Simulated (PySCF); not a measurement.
# SOF2 (SMILES O=S(F)F): B2PLYP/STO-3G

What is the vertical ionisation energy of SOF2 at B2PLYP/STO-3G? Input form: a Python script.

The results are computed with PySCF 2.14.0.

13 further runs of the same task are left out: 4 that didn't finish, 9 set aside as unsound or not needed.

## Step 1: The system as given

SOF2: 4 atoms, total charge 0, spin state singlet. SMILES: `O=S(F)F`. The coordinates come from a PBE0-D4/def2-TZVP relaxation.

Bond lengths: O1–S2 1.419 Å, S2–F3 1.588 Å, S2–F4 1.588 Å. Angles: O1–S2–F3 106.5°, O1–S2–F4 106.4°, F3–S2–F4 93.0°.

## Step 2: The energy at B2PLYP/STO-3G

input.py reads:

```python
from pyscf import gto, dft, mp

mol = gto.Mole()
mol.atom = [
    ('O', (0.932400, 0.066600, -1.017800)),
    ('S', (-0.151300, -0.426200, -0.245700)),
    ('F', (-1.124400, 0.804200, 0.000400)),
    ('F', (0.343300, -0.444600, 1.263100)),
]
mol.spin = 0
mol.max_memory = 1860
mol.basis = 'sto-3g'
mol.verbose = 3
mol.build()

ks = dft.RKS(mol)
ks.xc = '0.53*HF + 0.47*B88, 0.73*LYP'
ks.grids.level = 5
ks.conv_tol = 1e-10
ks.kernel()
if not ks.converged:
    ks = ks.newton().run(ks.mo_coeff, ks.mo_occ)

pt = mp.MP2(ks, frozen=8).run()
etot = ks.e_tot + 0.27 * pt.e_corr
print('PT2 part  %.8f' % (0.27 * pt.e_corr))
print(f'total energy: {etot:.8f} hartree')
```

Launch:

```
$ OMP_NUM_THREADS=1 python input.py
```

Log:

```text
converged SCF energy = -663.992416208923
E(RMP2) = -664.181527878444  E_corr = -0.189111669520797
E(SCS-RMP2) = -664.18428594161  E_corr = -0.191869732686686
PT2 part  -0.05106015
total energy: -664.04347636 hartree
```

Run time: 2.9 s. Hardware: 1 thread of Arm Neoverse V2, shared host; peak memory 0.22 GiB.

## Step 3: The doublet cation, same level

input.py reads:

```python
from pyscf import gto, dft, mp

molecule = gto.Mole()
molecule.atom = [
    ('O', (0.932400, 0.066600, -1.017800)),
    ('S', (-0.151300, -0.426200, -0.245700)),
    ('F', (-1.124400, 0.804200, 0.000400)),
    ('F', (0.343300, -0.444600, 1.263100)),
]
molecule.max_memory = 1860
molecule.spin = 1
molecule.basis = 'sto-3g'
molecule.verbose = 3
molecule.charge = 1
molecule.build()

myscf = dft.UKS(molecule)
myscf.xc = '0.53*HF + 0.47*B88, 0.73*LYP'
myscf.conv_tol = 1e-10
myscf.grids.level = 5
myscf.kernel()
if not myscf.converged:
    myscf = myscf.newton().run(myscf.mo_coeff, myscf.mo_occ)

pt = mp.MP2(myscf, frozen=8).run()
energy = myscf.e_tot + 0.27 * pt.e_corr
print('PT2 part  %.8f' % (0.27 * pt.e_corr))
print('Final energy', energy)
```

Launch:

```
$ OMP_NUM_THREADS=1 python input.py
```

Log:

```text
converged SCF energy = -663.742152307403  <S^2> = 0.76387342  2S+1 = 2.0138256
E(UMP2) = -663.905186291163  E_corr = -0.163033983759215
E(SCS-UMP2) = -663.90906691213  E_corr = -0.166914604727019
PT2 part  -0.04401918
Final energy -663.7861714830183
```

Run time: 6.6 s. Hardware: 1 thread of Arm Neoverse V2, shared host; peak memory 0.23 GiB.

## Step 4: Outcome

At B2PLYP/STO-3G, 8 core orbitals frozen:

| quantity | value |
| --- | --- |
| singlet SOF2: total energy | -664.04348 Eh |
| singlet SOF2: dipole moment (SCF part) | 2.00 D |
| singlet SOF2: HOMO energy (SCF part's orbitals) | -5.12 eV |
| singlet SOF2: LUMO energy (SCF part's orbitals) | 6.21 eV |
| singlet SOF2: HOMO–LUMO gap (SCF part's orbitals) | 11.33 eV |
| doublet cation: total energy | -663.78617 Eh |
| doublet cation: HOMO energy (SCF part's orbitals) (highest over α and β) | -17.19 eV |
| doublet cation: LUMO energy (SCF part's orbitals) (lowest over α and β) | -8.55 eV |
| doublet cation: ⟨S²⟩ | 0.764 |
| vertical ionisation energy (to the doublet cation) | 7.002 eV |

**Reading.** Removing an electron at fixed nuclei costs 7.00 eV (161 kcal/mol). The negative HOMO energy of the first species, 5.12 eV, lies 1.88 eV below that difference. In a minimal basis such a difference can be off by several eV, whatever the method.
